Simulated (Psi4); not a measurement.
**C2H4OS (thioacetic acid) at wB97X-D/pcseg-2 (density fitting, sweep point 3)**

What is the vertical electron affinity of C2H4OS (thioacetic acid) at wB97X-D/pcseg-2 (density fitting, sweep point 3)? 

Program for the calculation: Psi4 1.11.

## 1. The system as given

The species is C2H4OS (8 atoms), meant as a singlet with charge 0. As SMILES, `CC(=O)S`. Geometry: relaxed at PBE0-D4/def2-TZVP. This is one conformer, not always the lowest.

Bond lengths: C1–C2 1.502 Å, C2–O3 1.197 Å, C2–S4 1.790 Å, C1–H5 1.089 Å, C1–H6 1.091 Å, C1–H7 1.093 Å, S4–H8 1.343 Å. Angles: C1–C2–O3 124.3°, C1–C2–S4 112.8°, O3–C2–S4 122.9°, C2–C1–H5 109.1°, C2–C1–H6 111.9°, C2–C1–H7 108.4°, C2–S4–H8 94.2°, H5–C1–H6 110.6°, H5–C1–H7 108.7°, H6–C1–H7 108.0°.

## 2. A single-point energy at wB97X-D/pcseg-2 (density fitting, sweep point 3)

Contents of c2h4os.dat:

```
memory 1600 mb

molecule system {
  C      0.01770673     1.99402011    -0.00351489
  C      0.52653439    -0.77854827    -0.33569095
  O      2.18286044    -1.62686522    -1.62115825
  S     -1.66394165    -2.72254733     1.35599188
  H      1.75355246     3.04427320    -0.34963713
  H     -0.72595719     2.42003997     1.87071548
  H     -1.39456119     2.56830788    -1.39837843
  H     -0.69621290    -4.89871814     0.48167229
  units bohr
  symmetry c1
}

set globals {
  puream true
  scf_type df
  dft_radial_points 99
  dft_spherical_points 590
}

energy("wb97x-d/pcseg-2")
```

The run is started by

```bash
$ psi4 c2h4os.dat c2h4os.out -n 1
```

c2h4os.out (excerpt; [...] marks lines left out):

```text
[...]
  Running in c1 symmetry.
[...]
  Nuclear repulsion =  154.200136275629688
[...]
  Multiplicity = 1
[...]
  Nalpha       = 20
  Nbeta        = 20
[...]
    Number of basis functions: 180
[...]
   @DF-RKS iter   1:  -551.83489255376571   -3.40645e-01   4.09952e-03 DIIS/ADIIS
[...]
   @DF-RKS iter   9:  -552.06872582855556   -3.09456e-07   6.15091e-07 DIIS
[...]
    Orbital Energies [Eh]
    ---------------------
    Doubly Occupied:
       1A    -89.021256     2A    -19.252992     3A    -10.413470
       4A    -10.305252     5A     -8.074543     6A     -6.022256
       7A     -6.018387     8A     -6.014379     9A     -1.172711
      10A     -0.897234    11A     -0.838138    12A     -0.646604
      13A     -0.572294    14A     -0.555195    15A     -0.550380
      16A     -0.490381    17A     -0.473523    18A     -0.470831
      19A     -0.359348    20A     -0.352779
[...]
  @DF-RKS Final Energy:  -552.06872582855556
   => Energetics <=
    Nuclear Repulsion Energy =            154.2001362756296885
    One-Electron Energy =               -1064.8291539123547409
    Two-Electron Energy =                 391.7543044680941193
    DFT Exchange-Correlation Energy =     -33.1922415322524671
    Empirical Dispersion Energy =          -0.0017711276722115
    VV10 Nonlocal Energy =                  0.0000000000000000
    Total Energy =                       -552.0687258285555572
[...]
 Multipole Moments:
 ------------------------------------------------------------------------------------
     Multipole            Electronic (a.u.)      Nuclear  (a.u.)        Total (a.u.)
 ------------------------------------------------------------------------------------
 L = 1.  Multiply by 2.5417464519 to convert [e a0] to [Debye]
 Dipole X            :         -0.2588006           -0.2074473           -0.4662479
 Dipole Y            :         -3.5688255            4.0221651            0.4533396
 Dipole Z            :          0.3610017           -0.0529574            0.3080444
 Magnitude           :                                                    0.7195799
[...]
```

It took 49 s on 1 thread of Intel Xeon Platinum 8259CL at 2.50GHz (Skylake/Cascade Lake), shared host; peak memory 1.2 GiB.

## 3. The doublet anion, same level

Contents of input.dat:

```
memory 1600 MB

molecule system {
  -1 2
  C      0.01770673     1.99402011    -0.00351489
  C      0.52653439    -0.77854827    -0.33569095
  O      2.18286044    -1.62686522    -1.62115825
  S     -1.66394165    -2.72254733     1.35599188
  H      1.75355246     3.04427320    -0.34963713
  H     -0.72595719     2.42003997     1.87071548
  H     -1.39456119     2.56830788    -1.39837843
  H     -0.69621290    -4.89871814     0.48167229
  units bohr
  symmetry c1
}

set {
  basis                pcseg-2
  reference            uks
  puream               true
  scf_type             df
  dft_radial_points    99
  dft_spherical_points 590
  maxiter              100
}

e_tot, wfn = energy('wb97x-d', return_wfn=True)
```

The run is started by

```bash
$ psi4 -n 1 input.dat output.dat
```

output.dat (excerpt; [...] marks lines left out):

```text
[...]
  Running in c1 symmetry.
[...]
  Nuclear repulsion =  154.200136275629688
[...]
  Multiplicity = 2
[...]
  Nalpha       = 21
  Nbeta        = 20
[...]
    Number of basis functions: 180
[...]
   @DF-UKS iter   1:  -551.61399123176261   -1.19744e-01   5.07938e-03 DIIS/ADIIS
[...]
   @DF-UKS iter  13:  -552.01743655259179   -8.37169e-07   7.58754e-07 DIIS
[...]
   @S^2 Observed:                7.545750407E-01
[...]
    Orbital Energies [Eh]
    ---------------------
    Alpha Occupied:
       1A    -88.798780     2A    -18.967944     3A    -10.101931
       4A    -10.094115     5A     -7.851702     6A     -5.799717
       7A     -5.795380     8A     -5.791781     9A     -0.903930
      10A     -0.665788    11A     -0.616674    12A     -0.420029
      13A     -0.342526    14A     -0.334259    15A     -0.303802
      16A     -0.269737    17A     -0.251391    18A     -0.243471
      19A     -0.148685    20A     -0.107074    21A      0.060494
    Alpha Virtual:
      22A      0.234373    23A      0.261948    24A      0.284450
      25A      0.291477    26A      0.304044    27A      0.353358
[...]
  @DF-UKS Final Energy:  -552.01743655259179
   => Energetics <=
    Nuclear Repulsion Energy =            154.2001362756296885
    One-Electron Energy =               -1074.2451621295317636
    Two-Electron Energy =                 401.3854496338778972
    DFT Exchange-Correlation Energy =     -33.3560892048954258
    Empirical Dispersion Energy =          -0.0017711276722115
    VV10 Nonlocal Energy =                  0.0000000000000000
    Total Energy =                       -552.0174365525917892
[...]
 Multipole Moments:
 ------------------------------------------------------------------------------------
     Multipole            Electronic (a.u.)      Nuclear  (a.u.)        Total (a.u.)
 ------------------------------------------------------------------------------------
 L = 1.  Multiply by 2.5417464519 to convert [e a0] to [Debye]
 Dipole X            :         -0.3709423           -0.2074473           -0.5783896
 Dipole Y            :         -4.0283032            4.0221651           -0.0061381
 Dipole Z            :          0.6470301           -0.0529574            0.5940727
 Magnitude           :                                                    0.8291530
[...]
```

Run time: 93 s. Hardware: 1 thread of Intel Xeon Platinum 8259CL at 2.50GHz (Skylake/Cascade Lake), shared host; peak memory 1.2 GiB.

## 4. Results

Level: wB97X-D/pcseg-2 (density fitting, sweep point 3).

| quantity | value |
| --- | --- |
| singlet C2H4OS: total energy | -552.06873 Eh |
| singlet C2H4OS: dipole moment | 1.83 D |
| singlet C2H4OS: HOMO energy | -9.60 eV |
| singlet C2H4OS: LUMO energy | 1.14 eV |
| singlet C2H4OS: HOMO–LUMO gap | 10.74 eV |
| singlet C2H4OS: dispersion energy | -4.65 kJ/mol |
| doublet anion: total energy | -552.01744 Eh |
| doublet anion: HOMO energy (highest over α and β) | 1.65 eV |
| doublet anion: LUMO energy (lowest over α and β) | 6.38 eV |
| doublet anion: dispersion energy | -4.65 kJ/mol |
| doublet anion: ⟨S²⟩ | 0.755 |
| vertical electron affinity (to the doublet anion) | -1.396 eV |

In words: The anion lies 1.40 eV (32 kcal/mol) above the neutral: the electron isn't bound at this level, and such a value depends on the basis. Without diffuse functions anions come out too high. The HOMO (doublet anion) lies at positive energy, 1.65 eV; only total energies tell whether the electron is bound.
